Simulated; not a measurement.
**H₉O₄+: geometry at several levels**

Aim: geometry at several levels, for H₉O₄+, with the cost of each level. Charge +1.

Program: an electronic-structure code. Level of theory: the levels named in each step. These are calculated values, not measurements.

## (1) The structure to begin with

Bond lengths: O1–H5 0.961 Å, O1–H6 0.961 Å, O2–H7 0.961 Å, O2–H8 0.962 Å, O3–H9 0.962 Å, O3–H10 0.961 Å, O4–H11 1.017 Å, O4–H12 1.020 Å, O4–H13 1.018 Å. Angles: H5–O1–H6 107.5°, H7–O2–H8 107.4°, H9–O3–H10 107.3°, H11–O4–H12 109.0°, H11–O4–H13 108.0°, H12–O4–H13 107.5°.

Coordinates:

```xyz
13

O     1.0232    0.8822    1.9112
O    -1.1739   -2.0980    0.1749
O     0.7631    0.8380   -2.0909
O    -0.6238    0.3998    0.0110
H     0.9733    1.6750    2.4529
H     1.3957    0.1827    2.4555
H    -0.9709   -2.7559   -0.4960
H    -1.9951   -2.3632    0.5993
H     1.3000    1.6353   -2.1181
H     0.4477    0.6744   -2.9843
H    -0.8597   -0.5888    0.0433
H    -0.1047    0.5889   -0.8465
H    -0.0054    0.6021    0.7942
```

## (2) A rough first relaxation, PBE-D4/def2-SVP

This run stands in another session on the same molecule. It ended at:

```xyz
13

O     1.0290    0.9950    1.9444
O    -1.1814   -2.1229    0.2191
O     0.6005    0.7779   -2.2155
O    -0.5036    0.3205    0.0309
H     0.7220    1.7092    2.5362
H     1.4803    0.3540    2.5266
H    -0.8475   -2.8250   -0.3716
H    -2.1304   -2.3190    0.3427
H     1.5509    0.9811   -2.3152
H     0.1414    1.3880   -2.8254
H    -0.7742   -0.6792    0.0573
H    -0.0228    0.5401   -0.8598
H     0.1051    0.5529    0.8368
```

## (3) Relaxation, HF/STO-3G

The input, input.yaml:

```yaml
crystal:
  periodic: [false, false, false]
  atoms:
    - { symbol: O, position_ang: [1.02898899, 0.99496721, 1.94441021] }
    - { symbol: O, position_ang: [-1.18140276, -2.12291936, 0.21914998] }
    - { symbol: O, position_ang: [0.60054839, 0.77788467, -2.21549472] }
    - { symbol: O, position_ang: [-0.5035711, 0.32054754, 0.03089528] }
    - { symbol: H, position_ang: [0.72204359, 1.70916778, 2.53617326] }
    - { symbol: H, position_ang: [1.48034079, 0.35398368, 2.52658746] }
    - { symbol: H, position_ang: [-0.84748043, -2.82499392, -0.37155924] }
    - { symbol: H, position_ang: [-2.13039241, -2.31902406, 0.34273884] }
    - { symbol: H, position_ang: [1.55090028, 0.98114575, -2.31519265] }
    - { symbol: H, position_ang: [0.14137595, 1.38797048, -2.82543978] }
    - { symbol: H, position_ang: [-0.77418722, -0.67917919, 0.05729552] }
    - { symbol: H, position_ang: [-0.0227802, 0.54006622, -0.85981563] }
    - { symbol: H, position_ang: [0.10513612, 0.5529232, 0.83675147] }
total_charge: 1
basis:
  gaussian: { orbitals: STO-3G }
hamiltonian:
  xc: hf
relax:
  f_tol: 0.004
  max_steps: 150
```

Launch:

```sh
dft run input.yaml --threads 4 --pin off --max-ram 10240MiB --backend cpu --events-out ev --progress --plain --runs-dir out
```

Output, cut to the lines that bear on the results:

```text
Warning: RAYON_NUM_THREADS=4 ignored (pool sized by the plan → 4); use --threads N
[...]
Functional definition: HF
[...]
399 factors; integrals over basis functions are off by at most 9.2e-6 eV
[...]
mean field -8174.57068913 eV, -300.4099319025 hartree, gradient 5.3e-6 eV, S^2 0.000000; 0 other end points of the search recorded, 0 dependent functions left out
[...]
reference -8174.57068913 eV, -300.4099319025 hartree; 20, 20 occupied and 9, 9 virtual orbitals, 399 factors
relax step   1: F+E_penalty+E_count = -8174.57068913 eV  Δ(F+E_penalty+E_count) = +0.000e0 eV  max|allowed force component| = 1.674e0 eV/Å  Δτ_max = 0.0000 Å  (24 SCF iters, accepted)
[...]
relax step   6: F+E_penalty+E_count = -8174.88400270 eV  Δ(F+E_penalty+E_count) = -1.265e-4 eV  max|allowed force component| = 6.711e-3 eV/Å  Δτ_max = 0.0094 Å  (22 SCF iters, accepted)
[...]
relax step   7: F+E_penalty+E_count = -8174.88401528 eV  Δ(F+E_penalty+E_count) = -1.258e-5 eV  max|allowed force component| = 4.994e-4 eV/Å  Δτ_max = 0.0032 Å  (23 SCF iters, accepted)
399 factors; integrals over basis functions are off by at most 1.0e-5 eV
[...]
mean field -8174.88401528 eV, -300.4214464262 hartree, gradient 2.5e-5 eV, S^2 0.000000; 1 other end points of the search recorded, 0 dependent functions left out
[...]
reference -8174.88401528 eV, -300.4214464262 hartree; 20, 20 occupied and 9, 9 virtual orbitals, 399 factors
Total energy: -8174.88401528 eV, -300.4214464262 hartree
Atom 0 at     1.000920     0.940801     1.853956 Å, force    -0.000383    -0.000055     0.000044 eV/Å
Atom 1 at    -1.107399    -2.041668     0.216509 Å, force    -0.000147     0.000301    -0.000229 eV/Å
Atom 2 at     0.586873     0.730458    -2.121884 Å, force    -0.000177     0.000348     0.000252 eV/Å
Atom 3 at    -0.387590     0.243089     0.020433 Å, force     0.000128     0.000041    -0.000025 eV/Å
Atom 4 at     0.722369     1.734459     2.360287 Å, force     0.000161     0.000110    -0.000431 eV/Å
Atom 5 at     1.266404     0.298624     2.547660 Å, force    -0.000196    -0.000194     0.000020 eV/Å
Atom 6 at    -0.935804    -2.680168    -0.509416 Å, force     0.000004     0.000117    -0.000299 eV/Å
Atom 7 at    -2.044669    -2.205030     0.458772 Å, force     0.000255     0.000110     0.000399 eV/Å
Atom 8 at     1.486232     1.120065    -2.180701 Å, force     0.000134     0.000026     0.000247 eV/Å
Atom 9 at     0.056386     1.263382    -2.753103 Å, force    -0.000116    -0.000298     0.000071 eV/Å
Atom 10 at    -0.700207    -0.728825     0.083495 Å, force     0.000389     0.000122     0.000122 eV/Å
Atom 11 at     0.034667     0.468841    -0.883499 Å, force    -0.000106    -0.000459     0.000328 eV/Å
Atom 12 at     0.191339     0.528513     0.813990 Å, force     0.000053    -0.000167    -0.000499 eV/Å
Dipole moment:    -0.047902     0.031417     0.002647 e Å
```

It took 12 s on 4 threads of AMD EPYC (Zen 3), shared host; peak memory 0.083 GiB.

Relaxation path:

```csv
step,E - E(step 1) (eV),largest force component (eV/Å)
1,0.0000,1.6744
2,-0.2911,0.4928
3,-0.3105,0.1665
4,-0.3117,0.0932
5,-0.3132,0.0137
6,-0.3133,0.0067
7,-0.3133,0.0005
```

Step 1 is the start.

Before: Bond lengths: O1–H5 0.977 Å, O1–H6 0.976 Å, O2–H7 0.976 Å, O2–H8 0.977 Å, O3–H9 0.977 Å, O3–H10 0.977 Å, O4–H11 1.036 Å, O4–H12 1.036 Å, O4–H13 1.036 Å. Angles: H5–O1–H6 105.3°, H7–O2–H8 105.3°, H9–O3–H10 105.3°, H11–O4–H12 110.3°, H11–O4–H13 110.5°, H12–O4–H13 110.4°.

After: Bond lengths: O1–H5 0.982 Å, O1–H6 0.982 Å, O2–H7 0.982 Å, O2–H8 0.982 Å, O3–H9 0.982 Å, O3–H10 0.982 Å, O4–H11 1.023 Å, O4–H12 1.023 Å, O4–H13 1.023 Å. Angles: H5–O1–H6 103.9°, H7–O2–H8 103.9°, H9–O3–H10 103.9°, H11–O4–H12 113.0°, H11–O4–H13 113.0°, H12–O4–H13 113.0°.

## (4) Relaxation, HF/6-31G*

Changes to input.yaml since step 3:

```diff
@@ -18,3 +18,3 @@
 basis:
-  gaussian: { orbitals: STO-3G }
+  gaussian: { orbitals: "6-31G*" }
 hamiltonian:
```

Launch:

```sh
dft run input.yaml --threads 4 --pin off --max-ram 10240MiB --backend cpu --events-out ev --progress --plain --runs-dir out
```

Output, cut to the lines that bear on the results:

```text
Warning: RAYON_NUM_THREADS=4 ignored (pool sized by the plan → 4); use --threads N
[...]
Functional definition: HF
[...]
835 factors; integrals over basis functions are off by at most 5.4e-4 eV
[...]
mean field -8284.17666396 eV, -304.4378771840 hartree, gradient 1.1e-5 eV, S^2 0.000000; 0 other end points of the search recorded, 0 dependent functions left out
[...]
reference -8284.17666396 eV, -304.4378771840 hartree; 20, 20 occupied and 58, 58 virtual orbitals, 835 factors
relax step   1: F+E_penalty+E_count = -8284.17666396 eV  Δ(F+E_penalty+E_count) = +0.000e0 eV  max|allowed force component| = 2.008e0 eV/Å  Δτ_max = 0.0000 Å  (30 SCF iters, accepted)
[...]
relax step   3: F+E_penalty+E_count = -8284.47205319 eV  Δ(F+E_penalty+E_count) = -8.695e-2 eV  max|allowed force component| = 6.648e-2 eV/Å  Δτ_max = 0.0888 Å  (28 SCF iters, accepted)
[...]
Atom 3 at    -0.444810     0.281057     0.024400 Å, force     0.000101    -0.000160     0.000018 eV/Å
Atom 4 at     0.749217     1.752692     2.633205 Å, force     0.000286    -0.000751    -0.000462 eV/Å
Atom 5 at     1.595197     0.478513     2.610607 Å, force    -0.000717     0.000671    -0.000574 eV/Å
Atom 6 at    -0.911647    -2.972416    -0.269376 Å, force    -0.000515     0.000985     0.000502 eV/Å
Atom 7 at    -2.192136    -2.409406     0.349568 Å, force     0.000796     0.000143    -0.000244 eV/Å
Atom 8 at     1.554952     0.947018    -2.514656 Å, force    -0.001476     0.000019     0.000355 eV/Å
Atom 9 at     0.169857     1.458934    -2.913662 Å, force     0.000629    -0.000596     0.000715 eV/Å
Atom 10 at    -0.749983    -0.657932     0.031779 Å, force     0.000042     0.000243     0.000045 eV/Å
Atom 11 at    -0.009369     0.537672    -0.823787 Å, force    -0.000099    -0.000068     0.000105 eV/Å
Atom 12 at     0.090888     0.518001     0.819240 Å, force    -0.000092     0.000030    -0.000185 eV/Å
Dipole moment:     0.164925    -0.110417    -0.011320 e Å
```

It took 36 s on 4 threads of AMD EPYC (Zen 3), shared host; peak memory 0.13 GiB.

The steps of the relaxation:

```csv
step,energy from step 1 (eV),largest force component (eV/Å)
1,0.0000,2.0083
2,-0.2084,0.9098
3,-0.2954,0.0665
4,-0.2980,0.0195
5,-0.2983,0.0056
6,-0.2984,0.0217
7,-0.2985,0.0204
8,-0.2985,0.0012
9,-0.2985,0.0020
10,-0.2985,0.0015
```

Step 1 is the start.

Before: Bond lengths: O1–H5 0.977 Å, O1–H6 0.976 Å, O2–H7 0.976 Å, O2–H8 0.977 Å, O3–H9 0.977 Å, O3–H10 0.977 Å, O4–H11 1.036 Å, O4–H12 1.036 Å, O4–H13 1.036 Å. Angles: H5–O1–H6 105.3°, H7–O2–H8 105.3°, H9–O3–H10 105.3°, H11–O4–H12 110.3°, H11–O4–H13 110.5°, H12–O4–H13 110.4°.

After: Bond lengths: O1–H5 0.951 Å, O1–H6 0.950 Å, O2–H7 0.950 Å, O2–H8 0.951 Å, O3–H9 0.950 Å, O3–H10 0.951 Å, O4–H11 0.987 Å, O4–H12 0.987 Å, O4–H13 0.987 Å. Angles: H5–O1–H6 107.1°, H7–O2–H8 107.1°, H9–O3–H10 107.1°, H11–O4–H12 112.9°, H11–O4–H13 112.9°, H12–O4–H13 112.9°.

## (5) Relaxation, LDA/def2-SVP

Changes to input.yaml since step 4:

```diff
@@ -18,5 +18,5 @@
 basis:
-  gaussian: { orbitals: "6-31G*" }
+  gaussian: { orbitals: def2-SVP }
 hamiltonian:
-  xc: hf
+  xc: lda
 relax:
```

Launch:

```sh
dft run input.yaml --threads 4 --pin off --max-ram 10240MiB --backend cpu --events-out ev --progress --plain --runs-dir out
```

Output, cut to the lines that bear on the results:

```text
Warning: RAYON_NUM_THREADS=4 ignored (pool sized by the plan → 4); use --threads N
[...]
Functional definition: SPW92
[...]
1094 factors; their error is unknown
[...]
mean field -8262.53079614 eV, -303.6424062136 hartree, gradient 2.1e-5 eV, S^2 0.000000; 0 other end points of the search recorded, 0 dependent functions left out
[...]
reference -8262.53083021 eV, -303.6424074658 hartree; 20, 20 occupied and 81, 81 virtual orbitals, 1094 factors
relax step   1: F+E_penalty+E_count = -8262.53079614 eV  Δ(F+E_penalty+E_count) = +0.000e0 eV  max|allowed force component| = 3.041e-1 eV/Å  Δτ_max = 0.0000 Å  (24 SCF iters, accepted)
[...]
relax step   3: F+E_penalty+E_count = -8262.56449616 eV  Δ(F+E_penalty+E_count) = -1.144e-2 eV  max|allowed force component| = 6.911e-2 eV/Å  Δτ_max = 0.0309 Å  (27 SCF iters, accepted)
[...]
Atom 3 at    -0.363873     0.226910     0.018702 Å, force     0.001054    -0.000662    -0.000029 eV/Å
Atom 4 at     0.570980     1.680166     2.557788 Å, force     0.001480    -0.002023    -0.001017 eV/Å
Atom 5 at     1.557829     0.460046     2.519242 Å, force    -0.001851     0.001846    -0.001397 eV/Å
Atom 6 at    -0.868911    -2.882926    -0.253428 Å, force    -0.001421     0.002228     0.001359 eV/Å
Atom 7 at    -2.198676    -2.224380     0.258522 Å, force     0.002967    -0.000257    -0.000479 eV/Å
Atom 8 at     1.511647     0.901579    -2.436469 Å, force    -0.003613     0.000076     0.000625 eV/Å
Atom 9 at     0.097983     1.517855    -2.729521 Å, force     0.001762    -0.001358     0.000854 eV/Å
Atom 10 at    -0.703907    -0.758167     0.054164 Å, force    -0.000107     0.000169    -0.000038 eV/Å
Atom 11 at     0.067121     0.492317    -0.892937 Å, force    -0.000164     0.000033     0.000324 eV/Å
Atom 12 at     0.198659     0.509557     0.849933 Å, force    -0.000093    -0.000096    -0.000253 eV/Å
Dipole moment:     0.138847    -0.092936    -0.009606 e Å
```

Wall time 37 s (4 threads of AMD EPYC (Zen 3), shared host); peak memory 0.13 GiB.

Relaxation path:

```csv
step,E - E(step 1) (eV),largest force component (eV/Å)
1,0.0000,0.3041
2,-0.0223,0.2435
3,-0.0337,0.0691
4,-0.0372,0.0136
5,-0.0379,0.0637
6,-0.0385,0.0182
7,-0.0387,0.0086
8,-0.0388,0.0126
9,-0.0388,0.0036
```

Step 1 is the start.

Before: Bond lengths: O1–H5 0.977 Å, O1–H6 0.976 Å, O2–H7 0.976 Å, O2–H8 0.977 Å, O3–H9 0.977 Å, O3–H10 0.977 Å, O4–H11 1.036 Å, O4–H12 1.036 Å, O4–H13 1.036 Å. Angles: H5–O1–H6 105.3°, H7–O2–H8 105.3°, H9–O3–H10 105.3°, H11–O4–H12 110.3°, H11–O4–H13 110.5°, H12–O4–H13 110.4°.

After: Bond lengths: O1–H5 0.978 Å, O1–H6 0.977 Å, O2–H7 0.977 Å, O2–H8 0.978 Å, O3–H9 0.977 Å, O3–H10 0.978 Å, O4–H11 1.043 Å, O4–H12 1.043 Å, O4–H13 1.043 Å. Angles: H5–O1–H6 106.8°, H7–O2–H8 106.8°, H9–O3–H10 106.8°, H11–O4–H12 113.9°, H11–O4–H13 113.9°, H12–O4–H13 113.9°.

## (6) Relaxation, PBE-D4/def2-SVP

Changes to input.yaml since step 5:

```diff
@@ -20,3 +20,4 @@
 hamiltonian:
-  xc: lda
+  xc: pbe
+  dispersion: d4
 relax:
```

Launch:

```sh
dft run input.yaml --threads 4 --pin off --max-ram 10240MiB --backend cpu --events-out ev --progress --plain --runs-dir out
```

Output, cut to the lines that bear on the results:

```text
Warning: RAYON_NUM_THREADS=4 ignored (pool sized by the plan → 4); use --threads N
[...]
Functional definition: PBE
[...]
1094 factors; their error is unknown
[...]
mean field -8314.04625574 eV, -305.5355644355 hartree, gradient 2.5e-5 eV, S^2 0.000000; 0 other end points of the search recorded, 0 dependent functions left out
[...]
reference -8314.04629204 eV, -305.5355657695 hartree; 20, 20 occupied and 81, 81 virtual orbitals, 1094 factors
relax step   1: F+E_penalty+E_count = -8314.13575170 eV  Δ(F+E_penalty+E_count) = +0.000e0 eV  max|allowed force component| = 2.189e-2 eV/Å  Δτ_max = 0.0000 Å  (24 SCF iters, accepted)
[...]
relax step   4: F+E_penalty+E_count = -8314.13582178 eV  Δ(F+E_penalty+E_count) = -7.959e-6 eV  max|allowed force component| = 4.208e-3 eV/Å  Δτ_max = 0.0065 Å  (22 SCF iters, accepted)
[...]
Atom 3 at    -0.495521     0.314880     0.027584 Å, force     0.000202     0.000771    -0.001864 eV/Å
Atom 4 at     0.710186     1.708381     2.538964 Å, force     0.000963    -0.001434    -0.000939 eV/Å
Atom 5 at     1.480477     0.360065     2.531528 Å, force    -0.000036    -0.000105     0.000113 eV/Å
Atom 6 at    -0.852880    -2.830147    -0.368484 Å, force    -0.001483     0.002861     0.002468 eV/Å
Atom 7 at    -2.131371    -2.316517     0.347854 Å, force     0.002000     0.000183    -0.000413 eV/Å
Atom 8 at     1.549714     0.961843    -2.334116 Å, force    -0.002569     0.000179    -0.000105 eV/Å
Atom 9 at     0.144409     1.415312    -2.815072 Å, force     0.001551    -0.001382     0.001476 eV/Å
Atom 10 at    -0.769052    -0.683840     0.055925 Å, force     0.000526    -0.000604    -0.000548 eV/Å
Atom 11 at    -0.015739     0.536185    -0.863540 Å, force    -0.001862     0.000245     0.001176 eV/Å
Atom 12 at     0.109288     0.549867     0.835046 Å, force     0.001530    -0.000546     0.000353 eV/Å
Dipole moment:     0.101883    -0.068212    -0.006880 e Å
```

Wall time 29 s (4 threads of AMD EPYC (Zen 3), shared host); peak memory 0.14 GiB.

Relaxation path:

```
step  energy from step 1 (eV)  largest force component (eV/Å)
   1                   0.0000                          0.0219
   2                   0.0000                          0.0068
   3                  -0.0001                          0.0036
   4                  -0.0001                          0.0042
   5                  -0.0001                          0.0030
```

Step 1 is the start.

Before: Bond lengths: O1–H5 0.977 Å, O1–H6 0.976 Å, O2–H7 0.976 Å, O2–H8 0.977 Å, O3–H9 0.977 Å, O3–H10 0.977 Å, O4–H11 1.036 Å, O4–H12 1.036 Å, O4–H13 1.036 Å. Angles: H5–O1–H6 105.3°, H7–O2–H8 105.3°, H9–O3–H10 105.3°, H11–O4–H12 110.3°, H11–O4–H13 110.5°, H12–O4–H13 110.4°.

After: Bond lengths: O1–H5 0.977 Å, O1–H6 0.976 Å, O2–H7 0.977 Å, O2–H8 0.977 Å, O3–H9 0.976 Å, O3–H10 0.977 Å, O4–H11 1.036 Å, O4–H12 1.036 Å, O4–H13 1.036 Å. Angles: H5–O1–H6 105.3°, H7–O2–H8 105.3°, H9–O3–H10 105.3°, H11–O4–H12 110.6°, H11–O4–H13 110.6°, H12–O4–H13 110.6°.

## (7) The levels compared

```
          level  O1–H5 (Å)  O1–H6 (Å)  rotational constants (MHz)  CPU time
      HF/STO-3G     0.9818     0.9819        3110.9, 3110.5, 1633      13 s
      HF/6-31G*     0.9508     0.9504          2615, 2615, 1369.6      42 s
   LDA/def2-SVP     0.9777     0.9771      2865.1, 2864.6, 1494.8      43 s
PBE-D4/def2-SVP     0.9770     0.9764      2815.8, 2814.4, 1495.2      40 s
```

Constants are for the commonest isotopes at the equilibrium geometry; times are CPU times of the relaxations.

## (8) Results

| quantity | value |
| --- | --- |
| O1–H5 at PBE-D4/def2-SVP | 0.977 Å |
| O1–H6 at PBE-D4/def2-SVP | 0.976 Å |

**Reading.** The O1–H5 distance spreads over 0.031 Å, from HF/6-31G* (shortest) to HF/STO-3G.
